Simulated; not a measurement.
Ideal-gas functions of `CC1C=N1` at 500 K and 1 bar, from a frequency run at PBE0-D4/def2-TZVP.

Molar mass 55.08 g/mol, point group C1 (symmetry number 1), electronic degeneracy 1, moments of inertia 22.126, 75.925, 81.51 u Å². Harmonic wavenumbers (cm⁻¹, unscaled): 160, 379, 427, 738, 815, 883, 1007, 1072, 1091, 1117, 1314, 1399, 1422, 1478, 1486, 1767, 3044, 3110, 3114, 3137, 3214.

Use S(trans) = R[1.5 ln M + 2.5 ln T − 1.1517]; rotational temperatures θ = 24.2544 K / I; S(rot) = R[ln(√π/σ · √(T³/θAθBθC)) + 1.5]; for each mode x = 1.438777 ν̃/T, S = R[x/(eˣ − 1) − ln(1 − e⁻ˣ)] and H = RT x/(eˣ − 1); 1 cm⁻¹ = 0.0119627 kJ/mol; R = 8.31446 J/(mol·K).

**Question.** By hand: the entropy, in J/(mol·K).

**Answer.** Translation 169.6. Rotation: θ = 1.0962, 0.3195, 0.2976 K, giving 104.1. Vibration, mode by mode: 14.84, 7.99, 7.11, 3.46, 2.90, 2.49, 1.88, 1.62, 1.55, 1.46, 0.93, 0.76, 0.72, 0.63, 0.62, 0.32, 0.01, 0.01, 0.01, 0.01, 0.01, in all 49.3. Electronic 0.0. Sum 323.0 J/(mol·K).

**Question.** By hand: H − E and G − E in kJ/mol, counted from the electronic energy.

**Answer.** Zero-point energy ½ × 32174 × 0.0119627 = 192.4; thermal vibration 14.9; translation, rotation and pV give 4 RT = 16.6. H − E = 223.9 kJ/mol, and G − E = 223.9 − 500 × 323.0/1000 = 62.4 kJ/mol.

Vibration gives 15 % of the entropy. The sum counts one conformer and one mirror image; others add a mixing term.

Wall-clock times of runs on this molecule (9 atoms): PBE0-D4/def2-TZVP relaxation, 18 s; PBE0-D4/def2-TZVP vibrational analysis, 97 s. They ran on 2 threads of Arm Neoverse V1. The hosts were shared, and the program was a development build.
